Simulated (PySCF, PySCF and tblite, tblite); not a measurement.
# C3H7NS: a path driven as ring inversion, and NMR exchange, part 2 of 2

PySCF and tblite. Atoms count from 0. The steps go on from the part before.

## Step 11: Shieldings, start: PBE/pcSseg-1

Job settings and geometry (Å):

```
{"job": {"kind": "nmr", "xc": "PBE", "basis": "pcSseg-1", "scf": {"conv": 0.001, "max_cycle": 60}, "pop": false}, "charge": 0, "multiplicity": 1}
C     -0.519453    -0.823459    -0.280977
C     -1.241858     0.467740     0.142551
S      0.041914     1.764398     0.153093
C      1.377095     0.475269    -0.117738
N      0.831723    -0.784893     0.230431
H     -1.040244    -1.709344     0.082885
H     -0.460541    -0.866359    -1.372398
H     -2.031261     0.751778    -0.548834
H     -1.651036     0.389500     1.150621
H      2.245636     0.743337     0.477243
H      1.619343     0.504301    -1.181288
H      0.829880    -0.912955     1.238384
```

Log:

```text
final grid: 93968 points
cycle   1  E = -570.9886042892  dE =  4.428e-01  |g| = 3.851e-01  |ddm| = 3.142e+00
cycle   2  E = -570.9478298426  dE =  4.077e-02  |g| = 5.780e-01  |ddm| = 1.047e+00
cycle   3  E = -571.0271057372  dE = -7.928e-02  |g| = 1.139e-01  |ddm| = 6.585e-01
cycle   4  E = -571.0303160197  dE = -3.210e-03  |g| = 3.417e-02  |ddm| = 2.012e-01
cycle   5  E = -571.0305775432  dE = -2.615e-04  |g| = 8.915e-03  |ddm| = 5.127e-02
converged SCF energy = -571.0305775432

GIAO shielding tensors (ppm)
atom      isotropic    diamagn.    paramagn.     s11        s22        s33       span
  0 C      123.930     246.214    -122.284     77.415    133.379    160.996     83.581
  1 C      142.349     250.540    -108.192    104.709    159.308    163.029     58.320
  2 S      466.028    1055.705    -589.677    231.800    445.771    720.514    488.714
  3 C      118.319     248.298    -129.979     61.751    135.968    157.239     95.488
  4 N      177.991     320.164    -142.173    156.138    173.642    204.192     48.054
  5 H       27.910      29.413      -1.502     22.666     26.648     34.416     11.750
  6 H       29.024      29.868      -0.845     22.925     27.412     36.734     13.808
  7 H       28.597      29.786      -1.189     23.343     26.330     36.119     12.776
  8 H       28.996      30.458      -1.463     22.822     26.841     37.323     14.501
  9 H       27.164      29.167      -2.003     21.833     25.920     33.739     11.906
 10 H       27.301      29.411      -2.110     20.189     26.243     35.472     15.283
 11 H       30.692      32.770      -2.078     22.607     29.262     40.207     17.601
```

Run time: 8.9 s. Hardware: 1 thread of Intel Xeon Platinum 8488C, shared host; peak memory 0.58 GiB.

Key values: HOMO -4.87 eV, LUMO -0.03 eV; dipole 1.78 D.

The input is unsound on purpose (SCF threshold far too loose), so these values are not to be used.

## Step 12: Single-point energy, saddle of leg 1: PBE/pcSseg-1

Job settings and geometry (Å):

```
{"job": {"kind": "sp", "xc": "PBE", "basis": "pcSseg-1", "scf": {"conv": 0.001, "max_cycle": 60}, "pop": false}, "charge": 0, "multiplicity": 1}
C     -0.591484    -0.863057     0.036792
C     -1.264909     0.489578    -0.087062
S     -0.075808     1.617115     0.701910
C      1.307604     0.619468     0.037098
N      0.785222    -0.663636    -0.386128
H     -0.671417    -1.215037     1.078218
H     -1.057525    -1.602864    -0.619798
H     -1.388584     0.784727    -1.128459
H     -2.212071     0.548161     0.440892
H      2.069969     0.557933     0.820248
H      1.722971     1.150532    -0.825480
H      1.376031    -1.422919    -0.068232
```

Log:

```text
final grid: 93968 points
cycle   1  E = -570.9767604364  dE =  4.570e-01  |g| = 4.062e-01  |ddm| = 3.152e+00
cycle   2  E = -570.9171917982  dE =  5.957e-02  |g| = 6.533e-01  |ddm| = 1.107e+00
cycle   3  E = -571.0192148734  dE = -1.020e-01  |g| = 9.882e-02  |ddm| = 7.112e-01
cycle   4  E = -571.0216098956  dE = -2.395e-03  |g| = 2.893e-02  |ddm| = 1.757e-01
cycle   5  E = -571.0217981498  dE = -1.883e-04  |g| = 7.607e-03  |ddm| = 4.475e-02
converged SCF energy = -571.0217981498
```

It took 4.4 s on 1 thread of Intel Xeon Platinum 8488C, shared host; peak memory 0.47 GiB.

This run: HOMO -4.87 eV, LUMO -0.16 eV; dipole 1.71 D.

The input is unsound on purpose (SCF threshold far too loose), so these values are not to be used.

## Step 13: Shieldings, end: PBE/pcSseg-1

Job settings and geometry (Å):

```
{"job": {"kind": "nmr", "xc": "PBE", "basis": "pcSseg-1", "scf": {"conv": 0.001, "max_cycle": 60}, "pop": false}, "charge": 0, "multiplicity": 1}
C     -0.537896    -0.826546     0.024290
C     -1.304197     0.482487    -0.100511
S     -0.060888     1.785538     0.214419
C      1.317814     0.586454     0.098429
N      0.752270    -0.550641    -0.571887
H     -0.464124    -1.113203     1.088104
H     -1.032467    -1.629173    -0.525641
H     -1.685934     0.625155    -1.110057
H     -2.110106     0.578242     0.622592
H      1.663998     0.387966     1.125771
H      2.125436     1.025777    -0.486579
H      1.377197    -1.348736    -0.552303
```

Log:

```text
final grid: 93968 points
cycle   1  E = -570.9783127861  dE =  4.639e-01  |g| = 4.049e-01  |ddm| = 3.165e+00
cycle   2  E = -570.9176163707  dE =  6.070e-02  |g| = 6.560e-01  |ddm| = 1.183e+00
cycle   3  E = -571.0212541385  dE = -1.036e-01  |g| = 9.594e-02  |ddm| = 7.585e-01
cycle   4  E = -571.0234525352  dE = -2.198e-03  |g| = 2.878e-02  |ddm| = 1.619e-01
cycle   5  E = -571.0236325779  dE = -1.800e-04  |g| = 7.254e-03  |ddm| = 4.089e-02
converged SCF energy = -571.0236325779

GIAO shielding tensors (ppm)
atom      isotropic    diamagn.    paramagn.     s11        s22        s33       span
  0 C      127.128     246.404    -119.275    100.119    121.241    160.025     59.906
  1 C      145.105     248.395    -103.291    115.455    157.042    162.817     47.362
  2 S      483.942    1055.051    -571.109    277.004    444.609    730.212    453.208
  3 C      123.480     247.025    -123.545     90.126    121.606    158.710     68.584
  4 N      193.725     318.400    -124.675    141.149    181.365    258.660    117.512
  5 H       28.772      29.974      -1.203     23.039     27.252     36.024     12.985
  6 H       27.983      29.227      -1.244     23.567     25.837     34.544     10.977
  7 H       28.526      29.343      -0.817     22.388     26.410     36.779     14.390
  8 H       28.869      29.200      -0.332     23.845     26.521     36.240     12.394
  9 H       27.280      29.282      -2.002     20.575     26.187     35.078     14.504
 10 H       27.267      28.489      -1.222     22.750     25.034     34.018     11.268
 11 H       30.440      31.627      -1.187     21.072     28.646     41.602     20.530
```

It took 8.8 s on 1 thread of Intel Xeon Platinum 8488C, shared host; peak memory 0.58 GiB.

Key values: HOMO -4.89 eV, LUMO -0.01 eV; dipole 2.39 D.

The input is unsound on purpose (SCF threshold far too loose), so these values are not to be used.

## Step 14: Second level: PBE/pcSseg-1 + D3(BJ)

Job settings and geometry (Å):

```
{"job": {"smiles": "C1CSCN1", "charge": 0, "mult": 1, "motion": "ring", "what": "5-membered ring", "atoms": [0, 1, 2, 3, 4], "ring": [0, 1, 2, 3, 4], "study": "path", "level": {"kind": "nmr", "xc": "PBE", "basis": "pcSseg-1", "bad": "SCF threshold far too loose", "scf": {"conv": 0.001, "max_cycle": 60}}, "fields": [80, 270, 600], "first": 5, "seed": 607, "kind": "pathvar"}, "charge": 0, "multiplicity": 1}
C     -0.519453    -0.823459    -0.280977
C     -1.241858     0.467740     0.142551
S      0.041914     1.764398     0.153093
C      1.377095     0.475269    -0.117738
N      0.831723    -0.784893     0.230431
H     -1.040244    -1.709344     0.082885
H     -0.460541    -0.866359    -1.372398
H     -2.031261     0.751778    -0.548834
H     -1.651036     0.389500     1.150621
H      2.245636     0.743337     0.477243
H      1.619343     0.504301    -1.181288
H      0.829880    -0.912955     1.238384
```

Log:

```text
stationary points (kcal/mol above the start)
  n  kind          group   xTB      DFT    lowest mode
  0  minimum      C1       0.00     0.00     127.0
  1  saddle       C1       5.78     5.59    -127.1
  2  minimum      C1       4.72     4.44     110.5

GFN2-xTB energies: T/K, barrier G, reaction G (kcal/mol), k forward, k back (1/s)
 150.00     5.18     4.16   8.98e+04   1.03e+11
 200.00     5.24     4.14   7.82e+06   2.64e+11
 250.00     5.32     4.13   1.16e+08   4.73e+11
 298.15     5.41     4.11   6.71e+08   6.95e+11
 350.00     5.52     4.10    2.6e+09   9.41e+11
 400.00     5.64     4.08    6.9e+09   1.17e+12
 500.00     5.91     4.05   2.73e+10   1.62e+12

PBE/pcSseg-1 + D3(BJ) energies: T/K, barrier G, reaction G (kcal/mol), k forward, k back (1/s)
 150.00     4.99     3.88   1.67e+05   7.55e+10
 200.00     5.06     3.87   1.25e+07   2.09e+11
 250.00     5.14     3.85   1.69e+08   3.93e+11
 298.15     5.23     3.84   9.17e+08   5.95e+11
 350.00     5.34     3.82   3.39e+09   8.24e+11
 400.00     5.46     3.80   8.72e+09   1.05e+12
 500.00     5.72     3.78   3.29e+10   1.47e+12
```

This level is unsound on purpose: SCF threshold far too loose. Its values are not to be used.

Barriers by level (kcal/mol; entropies in cal/(mol K)). Zero-point and thermal terms come from xTB in every row. ΔG‡ leaves symmetry out; the rate counts one path; effective ΔG‡, where given, is the barrier that would give that rate by Eyring's equation alone:

```csv
level,ΔE‡,with zero-point,ΔH‡,ΔS‡,ΔG‡ (298 K),ΔE of reaction,k at 298 K (1/s),effective ΔG‡
GFN2-xTB,5.78,5.09,4.74,-2.2,5.41,4.72,6.7e+08,5.41
PBE/pcSseg-1 + D3(BJ),5.59,4.90,4.56,-2.2,5.23,4.44,9.2e+08,5.23
```

## Step 15: Summary of results

This closing draws on all 2 parts.

```
                       quantity                             value
barrier (PBE/pcSseg-1 + D3(BJ))  ΔE‡ 5.6, ΔG‡(298 K) 5.2 kcal/mol
             barrier (GFN2-xTB)                  ΔE‡ 5.8 kcal/mol
                  rate at 298 K                       9.1e+08 s⁻¹
                end of the path       4.5 kcal/mol from the start
```

DFT puts the top 5.6 kcal/mol above the start (xTB: 5.8); the rate from the DFT barrier is 9.1e+08 s⁻¹ at 298 K. An error of 1.4 kcal/mol changes that rate tenfold.
